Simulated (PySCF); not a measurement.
Order these species by their calculated properties.

All species are isolated and taken at one optimised geometry (atoms past krypton carry core potentials, spin–orbit coupling is left out); the electronic structure was computed with PySCF and density fitting.

Dipoles, sizes and rotational constants follow the conformer. The torsions of the flexible species, by atom-mapped SMILES:
- `[CH2:1]=[C:2]=[CH:3][C@H:4]([CH3:5])[O:6][CH3:7]`: C2–C3–C4–C5 -117°, C3–C4–O6–C7 -69°
- `[F:1][B:2]([F:3])[SiH2:4][SiH3:5]`: F1–B2–Si4–Si5 103°
- `[CH3:1][CH2:2][P:3](=[O:4])([CH2:5][CH3:6])[CH2:7][CH3:8]`: C1–C2–P3–O4 -54°, C2–P3–C5–C6 179°, C2–P3–C7–C8 57°
- `[CH3:1][CH2:2][NH:3][SiH2:4][NH2:5]`: C1–C2–N3–Si4 -92°, C2–N3–Si4–N5 -151°, H–N5–Si4–N3 -151°, H–N5–Si4–N3 61°
- `[F:1][C:2]([F:3])=[C:4]([F:5])/[CH:6]=[CH:7]/[C@@H:8]1[CH2:9][SiH2:10]1`: C2–C4–C6–C7 -179°, C6–C7–C8–C9 -150°
- `[CH:1]#[C:2][Si@@H:3]1[CH2:4][CH2:5][C@H:6]1[C:7]([F:8])([F:9])[F:10]`: C5–C6–C7–F8 -63°
- `[CH3:1][C:2]1=[C:3]([C:4]([F:5])([F:6])[F:7])[CH:8]=[CH:9][SiH2:10]1`: C2–C3–C4–F5 -115°
- `[CH3:1][CH2:2][C@H:3]1[CH2:4][CH:5]=[CH:6][O:7]1`: C1–C2–C3–C4 -178°

The conformers of `CCCPCCOC` and `COC1=CCCC1` aren't listed.

Task: Rank by static isotropic polarisability, highest first (CAM-B3LYP/def2-SVPD at PBE0-D3(BJ)/def2-SVP geometries).
A. `FB(F)[SiH2][SiH3]`
B. `CCP(=O)(CC)CC`
C. `[C@@H](C)(OC)C=C=C`
D. `CCN[SiH2]N`
E. `CCCPCCOC`

Result: E (105.2 au), B (99.1 au), C (82.4 au), A (74.4 au), D (69.8 au).

Task: By how much do the two ends of that ranking differ?

Result: By 35.4 au, between `CCCPCCOC` and `CCN[SiH2]N`.

Task: Rank by vertical ionisation energy, highest first (ΔSCF PBE0/def2-SVPD at PBE0-D3(BJ)/def2-SVP geometries).
A. `FC(F)=C(F)/C=C/[C@@H]1C[SiH2]1` (C6H7F3Si)
B. `C[n+]1cccc(Cl)c1` ([C6H7ClN]+)
C. `CPC` (C2H7P)
D. `C#C[Si@@H]1CC[C@H]1C(F)(F)F` (C6H7F3Si)

Result: B (14.33 eV), D (9.99 eV), C (8.92 eV), A (7.72 eV).

Task: By how much do the two ends of that ranking differ?

Result: By 6.61 eV, between `C[n+]1cccc(Cl)c1` and `FC(F)=C(F)/C=C/[C@@H]1C[SiH2]1`.

Task: Rank by HOMO–LUMO gap, lowest first (CAM-B3LYP/def2-SVPD at PBE0-D3(BJ)/def2-SVP geometries).
A. `CCN[SiH2]N`
B. `CCP(=O)(CC)CC`
C. `CCCPCCOC`
D. `FB(F)[SiH2][SiH3]`
E. `COC1=CCCC1`
F. `C=C=C[C@H](C)OC`

Result: E (8.83 eV), C (9.08 eV), A (9.34 eV), D (9.48 eV), B (9.63 eV), F (9.96 eV).

Task: By how much do the two ends of that ranking differ?

Result: By 1.13 eV, between `C=C=C[C@H](C)OC` and `COC1=CCCC1`.

Task: Rank by electronic spatial extent ⟨r²⟩ about the centre of nuclear charge, highest first (PBE0/def2-SVPD at PBE0-D3(BJ)/def2-SVP geometries).
A. `c1[n+](C)cccc1Cl` ([C6H7ClN]+)
B. `FC(F)=C(F)/C=C/[C@@H]1C[SiH2]1` (C6H7F3Si)
C. `CPC` (C2H7P)
D. `FC(F)(F)C#CC1C[SiH2]C1` (C6H7F3Si)
E. `CC1=C(C(F)(F)F)C=C[SiH2]1` (C6H7F3Si)
F. `C#C[Si@@H]1CC[C@H]1C(F)(F)F` (C6H7F3Si)

Result: B (2762 bohr²), D (2704 bohr²), F (1747 bohr²), E (1664 bohr²), A (1194 bohr²), C (295 bohr²).

Task: Rank by smallest rotational constant, lowest first (PBE0-D3(BJ)/def2-SVP).
A. `[O]=[Mo-](=[O])(=[O])[Br]` ([BrMoO3]-)
B. `C([C@H](C)OC)=C=C` (C6H10O)
C. `CPC` (C2H7P)
D. `CCP(=O)(CC)CC` (C6H15OP)
E. `C[n+]1cccc(Cl)c1` ([C6H7ClN]+)
F. `CC[C@H]1CC=CO1` (C6H10O)
G. `FB(F)[SiH2][SiH3]` (BF2H5Si2)
H. `C#C[Si@@H]1CC[C@H]1C(F)(F)F` (C6H7F3Si)

Result: H (0.654 GHz), E (0.903 GHz), D (1.051 GHz), A (1.142 GHz), B (1.279 GHz), G (1.330 GHz), F (1.636 GHz), C (5.367 GHz).

Task: Give the two extremes of that set in cm⁻¹.

Result: `C#C[Si@@H]1CC[C@H]1C(F)(F)F`: 0.0218 cm⁻¹; `CPC` (dimethylphosphine): 0.1790 cm⁻¹.

Task: Rank by HOMO energy, highest first (CAM-B3LYP/def2-SVPD at PBE0-D3(BJ)/def2-SVP geometries).
A. `COC1=CCCC1`
B. `CCN[SiH2]N`
C. `CCCPCCOC`
D. `FB(F)[SiH2][SiH3]`

Result: A (-7.43 eV), C (-7.84 eV), B (-8.05 eV), D (-9.72 eV).

Task: Give the two extremes of that set in hartree.

Result: `FB(F)[SiH2][SiH3]`: -0.357 Eh; `COC1=CCCC1`: -0.273 Eh.

Wall time of the runs: PBE0-D3(BJ)/def2-SVP geometry optimisation (8 runs, 5 to 23 atoms), 8 s to 7.2 min each; TDDFT CAM-B3LYP/def2-SVPD (6 runs, 10 to 23 atoms), 40 s to 5 min each; TDDFT PBE0/def2-SVPD (6 runs, 10 to 17 atoms), 13 s to 13 min each. They ran on one thread of various AMD EPYC, Arm Neoverse and Intel Xeon processors (where recorded). The times give a sense of scale, and aren't a controlled comparison. Some hosts were shared, so the times are rough.
